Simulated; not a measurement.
Reaction: CH4O (SMILES OC) → CH4O+ (parent SMILES CO, doublet) + e-
Each species at its own B3LYP-D3(BJ)/def2-TZVP minimum.

Wanted: adiabatic ionisation energy (0 K, harmonic B3LYP-D3(BJ) zero-point energies), in eV. UHF or UKS for unpaired electrons; spin-orbit terms are left out. CBS(X,Y): correlation extrapolated as X^-3, Hartree-Fock from the larger set (Q,5: extrapolated as (X+1)exp(-9√X)). A bracket is a step between two methods taken in the basis named. Functionals run without relativity, which enters their misses. Double hybrids freeze cores in their MP2 part. '+ core + X2C': CCSD(T) terms for core correlation (cc-pwCVTZ) and scalar relativity (cc-pVTZ-DK).

Measured: 10.84 eV (CCCBDB table in ASE).

### Question
What does PBE/def2-TZVPD give here, and how do the other levels compare?

### Answer
PBE gives 10.33 eV, 0.51 eV below it. Errors of the others: r2SCAN/def2-TZVPD -0.46; B3LYP/def2-TZVPD -0.25; wB97M-V/def2-TZVPD -0.24; B2PLYP/def2-TZVPD -0.20; CCSD(T)/CBS(cc-pVQZ,cc-pV5Z) + core + X2C 0.05; CCSD(T)/CBS(cc-pVQZ,cc-pV5Z) + [CCSDT(Q) - CCSD(T)]/cc-pVDZ + core + X2C 0.04 eV. Nearer than PBE: r2SCAN/def2-TZVPD, B3LYP/def2-TZVPD, wB97M-V/def2-TZVPD, B2PLYP/def2-TZVPD, CCSD(T)/CBS(cc-pVQZ,cc-pV5Z) + core + X2C, CCSD(T)/CBS(cc-pVQZ,cc-pV5Z) + [CCSDT(Q) - CCSD(T)]/cc-pVDZ + core + X2C.
